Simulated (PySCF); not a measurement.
Gas-phase reaction: 2 CH₃Cl + C₄H₈ (cis-2-butene) → t-C₂H₂Cl₂ + 4 CH₃

Method: PySCF energies (xtb for GFN2) plus ideal-gas RRHO corrections (1 bar). † marks an energy on the PBE0/def2-TZVP geometry and frequencies; other levels use their own. Open shells (unrestricted): CH₃ (multiplicity 2); the rest are closed-shell singlets. GFN2 has no spin-polarisation term.

PBE/def2-SVP gives ΔH°(298 K) = 777 kJ.

Q: What do PBE0/def2-QZVP†, GFN2-xTB, ωB97M-V/def2-TZVP† give?

A: PBE0/def2-QZVP†: 739 kJ; GFN2-xTB: 1018 kJ; ωB97M-V/def2-TZVP†: 766 kJ. For scale, ΔH°(298 K) is 777 kJ at this level, 766 kJ at ωB97M-V/def2-TZVP†, and runs from 505 to 1018 kJ over the 19 levels computed († marks an energy on the PBE0/def2-TZVP geometry).
